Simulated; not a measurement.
What a trial cell of TiW3 relaxes into

Computed with DFT PBE, scalar-relativistic, plane waves, PAW. Cutoff 420 eV, Γ-centred k mesh, Gaussian smearing, no spin polarisation in the final step.

TiW3 was placed on the TiAl3 (D0_22) structure type (I4/mmm, No. 139), with W in place of Al, at a guessed volume.

```xyz
4
Lattice="-1.9159 1.9159 4.2797 1.9159 -1.9159 4.2797 1.9159 1.9159 -4.2797" Properties=species:S:1:pos:R:3 pbc="T T T"
Ti    0.0000    0.0000    0.0000
W     0.0000    0.0000    4.2797
W     1.9159    0.0000    2.1398
W     0.0000    1.9159    2.1398
```

Steps on the 6×6×6 mesh (4 atoms). 6 of 6 steps are shown, and the free energy counts from the last. Trial steps that were taken back and renewals of the plane-wave basis can be among the rows.

| step | ΔF (meV/atom) | V (Å³/atom) | P (GPa) |
| --- | --- | --- | --- |
| 1 | 84.4 | 15.71 | 10.79 |
| 2 | 26.6 | 16.67 | -4.35 |
| 3 | 9.4 | 16.59 | -3.15 |
| 4 | 2.7 | 16.35 | 0.65 |
| 5 | 0.3 | 16.37 | 0.19 |
| 6 | 0.0 | 16.37 | 0.21 |

A final relaxation ran on a 18×18×18 mesh. The relaxed crystal, I4/mmm (No. 139):

```
Ti W
1.0
    -1.88222    1.88222    4.61908
     1.88222   -1.88222    4.61908
     1.88222    1.88222   -4.61908
Ti W
1 3
Direct
  0.00000 0.00000 0.00000
  0.50000 0.50000 0.00000
  0.25000 0.75000 0.50000
  0.75000 0.25000 0.50000
```

```yaml
Volume_per_atom: 16.36 Å³
Density: 15.21 g/cm³
Energy_over_the_elements: 0.22 eV/atom
Gap_on_the_18×18×18_mesh: 0 eV (a metal)
```

Energies over the elements count from the elements' standard structures at the same level, with no empirical corrections.

The final run used a 18×18×18 mesh on its 4-atom cell and 0.10 eV smearing. For metals, differences of a few meV/atom aren't resolved. Spin–orbit coupling is left out.

Symmetry constrained the relaxation, so the result can be a saddle point.

Cost: 3 runs of about 3.8 core-minutes in all, on Arm Neoverse V2 (shared hosts).